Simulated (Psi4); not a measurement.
# Si2H6 (disilane) at PBE0/cc-pVTZ (density fitting, sweep point 3)

Aim: the vertical ionisation energy of Si2H6 (disilane) at PBE0/cc-pVTZ (density fitting, sweep point 3), from 2 runs. 

Program for the calculation: Psi4 1.11.

## (1) The molecule

Si2H6: 8 atoms, total charge 0, spin state singlet. As SMILES, `[SiH3][SiH3]`. The coordinates come from a PBE0-D4/def2-TZVP relaxation.

Bond lengths: Si1–Si2 2.338 Å, Si1–H3 1.488 Å, Si1–H4 1.488 Å, Si1–H5 1.488 Å, Si2–H6 1.488 Å, Si2–H7 1.488 Å, Si2–H8 1.488 Å. Some angles: Si1–Si2–H6 110.3°, Si1–Si2–H7 110.3°, Si1–Si2–H8 110.3°, Si2–Si1–H3 110.3°, Si2–Si1–H4 110.3°, Si2–Si1–H5 110.3°, H6–Si2–H7 108.7°, H6–Si2–H8 108.7°, H7–Si2–H8 108.7°, H3–Si1–H4 108.7°.

## (2) The energy at PBE0/cc-pVTZ (density fitting, sweep point 3)

job.inp reads:

```
memory 1600 MB

molecule {
  0 1
  Si    -0.340500     0.490200    -1.004900
  Si     0.363500    -0.504400     0.991000
  H      0.833900     0.948200    -1.794900
  H     -1.112900    -0.483900    -1.821900
  H     -1.208000     1.664100    -0.717900
  H      1.139000     0.468600     1.806300
  H      1.228100    -1.680500     0.704000
  H     -0.811000    -0.959200     1.782600
  symmetry c1
}

set {
  basis                cc-pVTZ
  reference            rks
  puream               true
  scf_type             df
  dft_radial_points    99
  dft_spherical_points 590
}

energy("pbe0")
```

On the command line:

```bash
$ psi4 job.inp job.out -n 1
```

job.out, shortened:

```text
[...]
  Running in c1 symmetry.
[...]
  Nuclear repulsion =   90.773081159957201
[...]
  Multiplicity = 1
[...]
  Nalpha       = 17
  Nbeta        = 17
[...]
    Number of basis functions: 152
[...]
   @DF-RKS iter   1:  -582.28484469855209   -4.17180e-01   2.36730e-03 ADIIS/DIIS
[...]
   @DF-RKS iter   6:  -582.34355969461740   -6.16527e-08   1.51158e-07 DIIS
[...]
    Orbital Energies [Eh]
    ---------------------
    Doubly Occupied:
       1A    -66.260745     2A    -66.260739     3A     -5.330429
       4A     -5.330336     5A     -3.664371     6A     -3.664002
       7A     -3.664002     8A     -3.663939     9A     -3.663939
      10A     -3.663773    11A     -0.586419    12A     -0.521835
      13A     -0.376819    14A     -0.376812    15A     -0.351487
      16A     -0.351480    17A     -0.308522
[...]
  @DF-RKS Final Energy:  -582.34355969461740
   => Energetics <=
    Nuclear Repulsion Energy =             90.7730811599572007
    One-Electron Energy =                -986.7250433377937497
    Two-Electron Energy =                 346.6795500284313789
    DFT Exchange-Correlation Energy =     -33.0711475452122770
    Empirical Dispersion Energy =           0.0000000000000000
    VV10 Nonlocal Energy =                  0.0000000000000000
    Total Energy =                       -582.3435596946175110
[...]
 Multipole Moments:
 ------------------------------------------------------------------------------------
     Multipole            Electronic (a.u.)      Nuclear  (a.u.)        Total (a.u.)
 ------------------------------------------------------------------------------------
 L = 1.  Multiply by 2.5417464519 to convert [e a0] to [Debye]
 Dipole X            :         -0.0001237            0.0000845           -0.0000392
 Dipole Y            :          0.0001276           -0.0000845            0.0000431
 Dipole Z            :          0.0001311           -0.0000845            0.0000466
 Magnitude           :                                                    0.0000745
[...]
```

Run time: 19 s. Hardware: 1 thread of Intel Xeon Platinum 8488C (Sapphire Rapids), shared host; peak memory 1.2 GiB.

## (3) The doublet cation, same level

job.dat reads:

```
memory 1600 mb

molecule {
  1 2
  Si    -0.340500     0.490200    -1.004900
  Si     0.363500    -0.504400     0.991000
  H      0.833900     0.948200    -1.794900
  H     -1.112900    -0.483900    -1.821900
  H     -1.208000     1.664100    -0.717900
  H      1.139000     0.468600     1.806300
  H      1.228100    -1.680500     0.704000
  H     -0.811000    -0.959200     1.782600
  units angstrom
  symmetry c1
}

set globals {
  basis                cc-pVTZ
  reference            uks
  puream               true
  scf_type             df
  dft_radial_points    99
  dft_spherical_points 590
  maxiter              150
}

energy("pbe0")
print_variables()
```

On the command line:

```bash
$ psi4 job.dat job.out -n 1
```

job.out, shortened:

```text
[...]
  Running in c1 symmetry.
[...]
  Nuclear repulsion =   90.773081159957201
[...]
  Multiplicity = 2
[...]
  Nalpha       = 17
  Nbeta        = 16
[...]
    Number of basis functions: 152
[...]
   @DF-UKS iter   1:  -581.93633095031782   -6.86663e-02   1.77173e-03 DIIS/ADIIS
[...]
   @DF-UKS iter   7:  -581.95767232215894   -3.07025e-08   2.52981e-07 DIIS
[...]
   @S^2 Observed:                7.536272678E-01
[...]
    Orbital Energies [Eh]
    ---------------------
    Alpha Occupied:
       1A    -66.522939     2A    -66.522933     3A     -5.591435
       4A     -5.591326     5A     -3.931954     6A     -3.931297
       7A     -3.922136     8A     -3.922136     9A     -3.922072
      10A     -3.922072    11A     -0.848240    12A     -0.755880
      13A     -0.605128    14A     -0.605123    15A     -0.584537
      16A     -0.575632    17A     -0.575626
    Alpha Virtual:
      18A     -0.219485    19A     -0.219481    20A     -0.194558
      21A     -0.162340    22A     -0.144161    23A     -0.144155
      24A     -0.113960    25A     -0.037200    26A     -0.032604
[...]
  @DF-UKS Final Energy:  -581.95767232215894
   => Energetics <=
    Nuclear Repulsion Energy =             90.7730811599572007
    One-Electron Energy =                -978.2272712974136084
    Two-Electron Energy =                 338.3431053088495446
    DFT Exchange-Correlation Energy =     -32.8465874935520716
    Empirical Dispersion Energy =           0.0000000000000000
    VV10 Nonlocal Energy =                  0.0000000000000000
    Total Energy =                       -581.9576723221589418
[...]
 Multipole Moments:
 ------------------------------------------------------------------------------------
     Multipole            Electronic (a.u.)      Nuclear  (a.u.)        Total (a.u.)
 ------------------------------------------------------------------------------------
 L = 1.  Multiply by 2.5417464519 to convert [e a0] to [Debye]
 Dipole X            :         -0.0001011            0.0000845           -0.0000165
 Dipole Y            :          0.0001123           -0.0000845            0.0000277
 Dipole Z            :          0.0000919           -0.0000845            0.0000074
 Magnitude           :                                                    0.0000331
[...]
```

It took 29 s on 1 thread of Intel Xeon Platinum 8488C (Sapphire Rapids), shared host; peak memory 1.2 GiB.

## (4) Summary of results

At PBE0/cc-pVTZ (density fitting, sweep point 3):

```
                                          quantity          value
                       singlet Si2H6: total energy  -582.34356 Eh
                      singlet Si2H6: dipole moment         0.00 D
                        singlet Si2H6: HOMO energy       -8.40 eV
                        singlet Si2H6: LUMO energy        0.36 eV
                      singlet Si2H6: HOMO–LUMO gap        8.76 eV
                      doublet cation: total energy  -581.95767 Eh
doublet cation: HOMO energy (highest over α and β)      -15.43 eV
 doublet cation: LUMO energy (lowest over α and β)      -12.54 eV
                              doublet cation: ⟨S²⟩          0.754
vertical ionisation energy (to the doublet cation)      10.501 eV
```

What this shows: Removing an electron at fixed nuclei costs 10.50 eV (242 kcal/mol). The negative HOMO energy of the first species, 8.40 eV, lies 2.11 eV below that difference.
